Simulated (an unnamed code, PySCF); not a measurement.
Gas-phase enthalpy of formation at 298 K, by the atomisation route, of FC(F)Cl (SMILES; CHClF2, chloro(difluoro)methane). Structures are relaxed separately at B3LYP-D3(BJ)/def2-TZVP in the unnamed code. Cores are frozen in the correlated levels unless marked. Open shells are spin-unrestricted. Spin-orbit coupling is left out. Non-relativistic. CBS marks a two-point X^-3 extrapolation of the correlation energy; Hartree-Fock from the larger set. The bracket is a focal-point correction in the basis named. Thermal terms are rigid-rotor harmonic-oscillator values from B3LYP-D3(BJ) frequencies (PySCF) at 298.15 K and 1 atm. 1 Eh = 627.5095 kcal/mol.

| species | count | E, RI-MP2/CBS(aug-cc-pV(T+d)Z,aug-cc-pV(Q+d)Z)+[CCSD(T)-MP2]/aug-cc-pV(T+d)Z (unnamed code) (Eh) | E, PBE/def2-TZVPD (unnamed code) (Eh) | measured ΔHf at 0 K (kcal/mol) | H(298) - H(0) of the element (kcal/mol) |
|---|---|---|---|---|---|
| FC(F)Cl | 1 | -697.99891 | -698.29132 | - | - |
| C atom | 1 | -37.79159 | -37.79605 | 169.98 | 0.25 |
| Cl atom | 1 | -459.70710 | -459.95933 | 28.59 | 1.10 |
| F atom | 2 | -99.66721 | -99.67049 | 18.47 | 1.05 |
| H atom | 1 | -0.49995 | -0.49962 | 51.63 | 1.01 |

Molecule: zero-point energy 14.55, H(298) - H(0) 2.98 kcal/mol. The route leaves out scalar relativity and anharmonic zero-point terms, the atoms' spin-orbit terms, and in the frozen-core level the core correlation. Atomic data: G2/97 table in ASE.

Work out De, D0 and ΔHf at 0 and 298 K at both levels, and their errors against the measured value.


The atoms' values sum to 287.14 (0 K) and 4.46 (thermal), in kcal/mol.
- RI-MP2/CBS(aug-cc-pV(T+d)Z,aug-cc-pV(Q+d)Z)+[CCSD(T)-MP2]/aug-cc-pV(T+d)Z: De = 417.83; D0 = 417.83 - 14.55 = 403.28; ΔHf(0 K) = 287.14 - 403.28 = -116.14; ΔHf(298 K) = -116.14 + 2.98 - 4.46 = -117.62; error -2.2.
- PBE/def2-TZVPD: De = 436.33; D0 = 436.33 - 14.55 = 421.78; ΔHf(0 K) = 287.14 - 421.78 = -134.64; ΔHf(298 K) = -134.64 + 2.98 - 4.46 = -136.12; error -20.7.
Measured: -115.4 kcal/mol (Active Thermochemical Tables 1.112 (ions: stationary electron), as tabulated in the package chemicals).
